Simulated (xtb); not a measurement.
The aim was a calculation of dihydrogen (H2), singlet, at the geometry of the source list with GFN2-xTB with ALPB(water) (xtb).

The xtb input:
```
$ xtb mol.xyz --gfn 2 --chrg 0 --uhf 0 --alpb water --json

# file mol.xyz
2

H     0.00000000    0.00000000    0.36858300
H     0.00000000    0.00000000    0.14743320
```

What the program printed (banner, timings and long lists left out):

```
   ID    Z sym.   atoms
    1    1 H      1, 2

           -------------------------------------------------
          |                Calculation Setup                |
           -------------------------------------------------

           -------------------------------------------------
          |                 G F N 2 - x T B                 |
           -------------------------------------------------

      * Solvation model:               ALPB
        Solvent                        water
        Parameter file                 internal GFN2-xTB/ALPB
        Dielectric constant                8.0200E+01
        Reference state                gsolv [1 M gas/solution]
        Free energy shift                  1.0808E-03 Eh       6.7819E-01 kcal/mol
        Temperature                        2.9815E+02 K
        Density                            1.0000E+00 kg/L
        Solvent mass                       1.8000E+01 g/mol
        Interaction kernel             P16
        Born radius scaling (c1)           1.4744E+00
        Born radii integrator          GBOBC
        Born offset                        0.0000E+00 a0       0.0000E+00 AA
        H-bond correction              true
        Ion screening                  false
        Surface tension                    1.0000E-05 Eh       1.5569E+01 dyn/cm
        Grid points                               230 per atom

          ...................................................
          :                      SETUP                      :
          :.................................................:
          :  # basis functions                   2          :
          :  # atomic orbitals                   2          :
          :  # shells                            2          :
          :  # electrons                         2          :
          :  max. iterations                   250          :
          :  Hamiltonian                  GFN2-xTB          :
          :  restarted?                      false          :
          :  GBSA solvation                   true          :
          :  PC potential                    false          :
          :  electronic temp.          300.0000000     K    :
          :  accuracy                    1.0000000          :
          :  -> integral cutoff          0.2500000E+02      :
          :  -> integral neglect         0.1000000E-07      :
          :  -> SCF convergence          0.1000000E-05 Eh   :
[...]

           -------------------------------------------------
          |                Property Printout                |
           -------------------------------------------------

    * Orbital Energies and Occupations

         #    Occupation            Energy/Eh            Energy/eV
      -------------------------------------------------------------
         1        2.0000           -0.5463701             -14.8675 (HOMO)
         2                          7.0109763             190.7784 (LUMO)
      -------------------------------------------------------------
                  HL-Gap            7.5573464 Eh          205.6459 eV
             Fermi-level                  NaN Eh               NaN eV

     #   Z          covCN         q      C6AA      α(0)
     1   1 H        0.981     0.000     3.049     2.728
     2   1 H        0.981    -0.000     3.049     2.728

 Mol. C6AA /au·bohr⁶  :         12.194544
 Mol. C8AA /au·bohr⁸  :        147.411915
 Mol. α(0) /au        :          5.456705

Wiberg/Mayer (AO) data.
largest (>0.10) Wiberg bond orders for each atom

 ---------------------------------------------------------------------------
     #   Z sym  total        # sym  WBO       # sym  WBO       # sym  WBO
 ---------------------------------------------------------------------------
     1   1 H    1.000 --     2 H    1.000
     2   1 H    1.000 --     1 H    1.000
 ---------------------------------------------------------------------------

Topologies differ in total number of bonds
Writing topology from bond orders to xtbtopo.mol

molecular dipole:
                 x           y           z       tot (Debye)
 q only:        0.000       0.000       0.000
   full:        0.000       0.000      -0.000       0.000
molecular quadrupole (traceless):
                xx          xy          yy          xz          yz          zz
 q only:       -0.000       0.000      -0.000       0.000       0.000       0.000
  q+dip:       -0.043       0.000      -0.043       0.000       0.000       0.085
   full:       -0.017       0.000      -0.017       0.000       0.000       0.034

           -------------------------------------------------
          | TOTAL ENERGY                0.060372356209 Eh   |
          | GRADIENT NORM               7.481782493764 Eh/α |
          | HOMO-LUMO GAP             205.645863585118 eV   |
           -------------------------------------------------

normal termination of xtb
```

### Question
Why isn't this the intended calculation, and what should change?

### Answer
Atom 2 was placed far too close to atom 1. The run ends without an error, but with the wrong result: 0.06037 Eh against -0.98101 Eh for the correct input (653.5 kcal/mol). Signs: gap 205.65 eV in place of 18.04 eV; gradient norm 7.482 Eh/bohr in place of 0.033 Eh/bohr. Mend: move it back to a bonding distance.
```diff
-H     0.00000000    0.00000000    0.14743320
+H      0.00000000     0.00000000    -0.36858300
```
